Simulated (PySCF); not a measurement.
Species: C3H6N2.
Structure used (PBE0-D3(BJ)/def2-TZVP), in Å, numbered top down from 1:
```xyz
11
C3H6N2 angstrom
C      1.1978   -0.2978    0.4531
N      0.0555    0.3517   -0.1627
C     -0.9763   -0.5191   -0.6961
C     -0.3338    1.5127    0.3485
N     -0.6644    2.5418    0.7627
H      1.6464   -0.9811   -0.2699
H      0.9153   -0.8654    1.3485
H      1.9361    0.4534    0.7293
H     -1.4540   -1.1182    0.0891
H     -1.7355    0.0821   -1.1935
H     -0.5258   -1.1914   -1.4284
```

Level: wB97X-D/pcSseg-2 in PySCF, non-relativistic, on one gas-phase PBE0-D3(BJ)/def2-TZVP geometry that isn't relaxed in the solvent. The solvent is an IEF-PCM continuum (Bondi radii, 1.10 Å for H, scaled by 1.2). Only the electrostatic response of the medium enters.

Gas phase at wB97X-D/pcSseg-2: HOMO -8.96 eV, LUMO 1.88 eV, dipole 4.99 D.

**Question.** What does the continuum do to the energy, the frontier levels and the dipole at wB97X-D/pcSseg-2 in chloroform?

**Answer.** 
```csv
solvent,ε,E(solvent) − E(gas) (kcal/mol),polarisation term (kcal/mol),distortion of the solute (kcal/mol),HOMO (eV),LUMO (eV),dipole (D)
chloroform,4.711,-6.27,-7.41,1.14,-8.97,2.25,6.10
```

Polarisation term: ½ Σ q·V over the induced surface charges. Distortion: the rise of the solute's own energy as its density leaves the gas-phase optimum.

**Question.** Which radius a makes the point-dipole formula ΔE = −[(ε − 1)/(2ε + 1)]·μ²/a³ give the value in chloroform, with the gas-phase dipole?

**Answer.** μ = 1.965 au and |ΔE| = 0.01000 Eh give a = 2.73 Å; the farthest nucleus lies 2.74 Å from the centroid of the nuclei. The formula assumes a rigid point dipole at the centre of a sphere.

**Question.** Give the dipole vector in the frame of the coordinates (D, pointing from negative to positive charge), gas and chloroform.

**Answer.** Gas (1.16, -4.69, -1.27), solvent (1.41, -5.74, -1.54). Its length changes by +22 % and its direction by less than 1°.

The pairwise dispersion term of wB97X-D wasn't added to the energies; at a given geometry it leaves orbitals and properties as they are.

Of two timed runs behind this (wB97X-D/pcSseg-2 NMR shielding; inputs of 11 atoms), the shorter took 20 s of wall time and the longer 21 s, on one thread of AMD EPYC 9R45. The hosts were shared with other jobs, which can slow a run.
